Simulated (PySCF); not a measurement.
Rigid-rotor lines calculated for a species of formula C2H2Cl2F2 (commonest isotopes; PBE0-D3(BJ)/def2-SVP geometry optimisation, gas phase in PySCF), labelled J(Ka,Kc):

| transition | MHz |
| --- | --- |
| 1(0,1) ← 0(0,0) | 3085.6 |
| 1(1,1) ← 0(0,0) | 4667.1 |
| 2(1,2) ← 1(1,1) | 5891.6 |
| 2(1,1) ← 1(1,0) | 6450.7 |
| 2(0,2) ← 1(0,1) | 6137.2 |

Question: Find the rotational constants.

Answer: 1(0,1) ← 0(0,0) is B + C, 2(1,1) ← 1(1,0) is 3B + C and 2(1,2) ← 1(1,1) is B + 3C, so B − C is half the difference of the last two, 279.5 MHz. 1(1,1) ← 0(0,0) is A + C. A = 3264.1, B = 1682.5, C = 1403.0 MHz.

Question: What moments of inertia, asymmetry and inertial defect follow?

Answer: I = 505379 MHz·u·Å² over each constant: Ia = 154.83, Ib = 300.37, Ic = 360.21 u·Å²; κ = (2B − A − C)/(A − C) = -0.700 (asymmetric top); Δ = Ic − Ia − Ib = -94.99 u·Å².

Question: Which dipole components do these lines need?

Answer: μa and μb (a-type: ΔKa even, ΔKc odd; b-type: both odd). The calculation gives |μa| = 0.43 D, |μb| = 0.87 D, |μc| = 1.42 D.

Question: Predict further lines from these constants: 3(1,3) ← 2(1,2); 3(3,1) ← 3(2,1); 3(3,0) ← 2(2,1); 4(1,3) ← 3(0,3); 4(2,3) ← 3(2,2); 2(2,1) ← 2(1,1); 1(1,0) ← 1(0,1); 4(0,4) ← 3(1,3); 3(0,3) ← 2(1,2).

Answer: 
| transition | MHz | type | branch |
| --- | --- | --- | --- |
| 1(1,0) ← 1(0,1) | 1861 | b | Q |
| 2(2,1) ← 2(1,1) | 4745 | c | Q |
| 3(0,3) ← 2(1,2) | 7788 | b | R |
| 3(3,1) ← 3(2,1) | 8460 | c | Q |
| 3(1,3) ← 2(1,2) | 8817 | a | R |
| 4(0,4) ← 3(1,3) | 11001 | b | R |
| 4(2,3) ← 3(2,2) | 12316 | a | R |
| 4(1,3) ← 3(0,3) | 15529 | c | R |
| 3(3,0) ← 2(2,1) | 17886 | b | R |

Question: Which structure gave them?

Answer: `FC(F)(Cl)CCl`, point group C1. Three constants can't fix a structure by themselves; this is the one that was computed:
```
atom  x, y, z in Å
F1    -0.929    1.487    0.258
C2    -0.651    0.177    0.281
F3    -0.729   -0.233    1.545
Cl4   -1.870   -0.680   -0.679
C5     0.751   -0.010   -0.268
Cl6    1.280   -1.691   -0.227
H7     0.780    0.357   -1.301
H8     1.428    0.593    0.355
```

The values belong to one conformer (point group C1) with, in the numbering `[F:1][C:2]([F:3])([Cl:4])[CH2:5][Cl:6]`, F1–C2–C5–Cl6 177°. No PBE0-D3(BJ)/def2-SVP frequencies stand behind this structure, so it isn't proved a minimum. These are rigid-rotor constants of the computed structure; measured ground-state constants (B0) also hold zero-point vibration. Quadrupole hyperfine structure (35Cl) is left out.

The run took 20 s on one thread of an Arm Neoverse V2, no GPU, on a shared host, and the process peaked at 0.42 GiB of memory. These figures are those of the optimisation.
